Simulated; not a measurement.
Geometry (Å), basis def2-TZVP:
```xyz
2

Si     0.00000     0.00000    -0.55023
O      0.00000     0.00000     0.96290
```

Output of a run of the program:

```
Functional definition: PBE0
integrals: 0.01 GiB planned
419 factors; their error is unknown
mean field: 0.13 GiB planned
mean field evaluation 1: about -9911.5792 eV, gradient 6.7e1 eV
mean field evaluation 2: about -9809.4211 eV, gradient 1.9e2 eV
mean field evaluation 4: about -9920.0664 eV, gradient 3.6e0 eV
mean field evaluation 8: about -9920.0947 eV, gradient 8.5e-3 eV
mean field evaluation 16: about -9920.1334 eV, gradient 3.2e-6 eV
mean field -9920.13336206 eV, -364.5581769478 hartree, gradient 3.2e-6 eV, S^2 0.000000; 0 other end points of the search recorded, 0 dependent functions left out
the calculation of the forces begins
reference -9920.13338155 eV, -364.5581776639 hartree; 11, 11 occupied and 57, 57 virtual orbitals, 419 factors
relax step   1: F+E_penalty+E_count = -9920.13336206 eV  Δ(F+E_penalty+E_count) = +0.000e0 eV  max|allowed force component| = 2.621e-1 eV/Å  Δτ_max = 0.0000 Å  (26 SCF iters, accepted)
these checks for a lower state are left out or cut short: starts, cluster_reference, orbital_swaps, neighbouring_geometries, increment
integrals: 0.01 GiB planned
419 factors; their error is unknown
mean field: 0.13 GiB planned
mean field -9920.13380993 eV, -364.5581934067 hartree, gradient 1.1e-5 eV, S^2 0.000000; 0 other end points of the search recorded, 0 dependent functions left out
the calculation of the forces begins
reference -9920.13382941 eV, -364.5581941227 hartree; 11, 11 occupied and 57, 57 virtual orbitals, 419 factors
relax step   2: F+E_penalty+E_count = -9920.13380993 eV  Δ(F+E_penalty+E_count) = -4.479e-4 eV  max|allowed force component| = 1.231e-1 eV/Å  Δτ_max = 0.0012 Å  (28 SCF iters, accepted)
these checks for a lower state are left out or cut short: starts, cluster_reference, orbital_swaps, neighbouring_geometries, increment
integrals: 0.01 GiB planned
419 factors; their error is unknown
mean field: 0.13 GiB planned
mean field evaluation 32: about -9920.1339 eV, gradient 1.1e-5 eV
mean field -9920.13393522 eV, -364.5581980111 hartree, gradient 1.1e-5 eV, S^2 0.000000; 0 other end points of the search recorded, 0 dependent functions left out
the calculation of the forces begins
reference -9920.13395471 eV, -364.5581987271 hartree; 11, 11 occupied and 57, 57 virtual orbitals, 419 factors
relax step   3: F+E_penalty+E_count = -9920.13393522 eV  Δ(F+E_penalty+E_count) = -1.253e-4 eV  max|allowed force component| = 1.076e-3 eV/Å  Δτ_max = 0.0010 Å  (28 SCF iters, accepted)
integrals: 0.01 GiB planned
419 factors; their error is unknown
mean field: 0.13 GiB planned
mean field -9920.13393522 eV, -364.5581980111 hartree, gradient 1.0e-5 eV, S^2 0.000000; 1 other end points of the search recorded, 0 dependent functions left out
the calculation of the forces begins
reference -9920.13395471 eV, -364.5581987271 hartree; 11, 11 occupied and 57, 57 virtual orbitals, 419 factors
Total energy: -9920.13395471 eV, -364.5581987271 hartree
Atom 0 at    -0.000000    -0.000000    -0.548044 Å, force     0.000000    -0.000000    -0.001076 eV/Å
Atom 1 at     0.000000     0.000000     0.960717 Å, force    -0.000000     0.000000     0.001076 eV/Å
Dipole moment:     0.000000     0.000000    -0.635323 e Å
```

Problem. Write an input that produces this run.

Solution. This is not unique; one that fits is 
Input:
```yaml
crystal:
  periodic: [false, false, false]
  atoms:
    - {symbol: Si, position_ang: [-0.00000000, -0.00000000, -0.55023073]}
    - {symbol: O, position_ang: [0.00000000, 0.00000000, 0.96290378]}
basis:
  gaussian:
    orbitals: def2-TZVP
hamiltonian:
  xc: {name: PBE0}
relax: {f_tol: 0.003, max_steps: 100}
```
